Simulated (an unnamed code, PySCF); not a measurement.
System: C3H4, charge 0, multiplicity 3. SMILES of the parent species: C#CC
Coordinates optimised at B3LYP-D3(BJ)/def2-TZVP (unnamed code):
```xyz
7

C     -1.1358    -0.0682     0.1393
C      0.1874     0.0267    -0.4972
C      1.4053     0.0781     0.0198
H     -1.6596    -0.9767    -0.1682
H     -1.7589     0.7942    -0.1106
H     -1.0252    -0.0976     1.2348
H      1.7025     0.0605     1.0725
```
Charge 0, spin multiplicity 3.

Dipole moments at this geometry, in debye (magnitudes).

```csv
level,program,dipole (D)
B97M-V/def2-TZVPD,unnamed code,1.70
B3LYP/def2-TZVPD,PySCF,1.73
PBE0/def2-TZVPD,unnamed code,1.74
BHLYP/def2-TZVPD,unnamed code,___
r2SCAN0/def2-TZVPD,unnamed code,1.70
HSE06/def2-TZVPD,unnamed code,1.74
LC-wPBE/def2-TZVPD,unnamed code,1.75
wB97M-V/def2-TZVPD,unnamed code,1.75
CCSD(T)/aug-cc-pVDZ,unnamed code,___
```

Problem. Complete the blanks.

Solution. 
- BHLYP/def2-TZVPD, dipole (D): 1.67
- CCSD(T)/aug-cc-pVDZ, dipole (D): 1.59
